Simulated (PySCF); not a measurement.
Metal–ligand bonds in Hf(F)3–Y. All species are isolated molecules in the gas phase. One relaxed conformer stands for each flexible species; it need not be the lowest. Multiplicities are imposed; where one is given, others were not computed. In the def2 sets, heavy atoms carry core potentials. Quantity: electronic energy of homolysis of the metal–ligand bond (relaxed doublet parts, no counterpoise, zero-point or spin–orbit term). Level 1: PBE-D3(BJ)/def2-TZVP // PBE-D3(BJ)/def2-SVP (PySCF). Level 2: B3LYP-D3(BJ)/def2-TZVP // PBE-D3(BJ)/def2-SVP (PySCF). B3LYP has the VWN-RPA correlation part, as in Gaussian.

| case | level 1 (kcal/mol) | level 2 (kcal/mol) |
|---|---|---|
| CH3: [Hf(F)3(CH3)] | 79.2 | 76.3 |
| N(CH3)2: [Hf(F)3(N(CH3)2)] | 91.8 | 90.6 |
| NH2: [Hf(F)3(NH2)] | 106.4 | 103.8 |
| OCH3: [Hf(F)3(OCH3)] | 118.2 | 118.1 |
| Cl: [Hf(F)3(Cl)] | 121.8 | 117.9 |
| OH: [Hf(F)3(OH)] | 132.6 | withheld |

Fit level 2 = a + b·x to the 5 complete rows by least squares, with x = level 1 in kcal/mol. Give a, b and the rms residual, and predict the withheld value.

Means of the 5 rows: x̄ = 103.48, ȳ = 101.34 kcal/mol. Σ(x − x̄)² = 1286.8 and Σ(x − x̄)(y − ȳ) = 1290.7, so b = 1.003 and a = ȳ − b·x̄ = -2.45 kcal/mol. The rms residual is 1.34 kcal/mol. At x = 132.6 the line gives 130.5 kcal/mol, outside the range of the fitted rows. The run for OH: [Hf(F)3(OH)] gave 129.3 kcal/mol, so the line is off by 1.2 kcal/mol, within twice the rms residual.

Codes: PySCF.
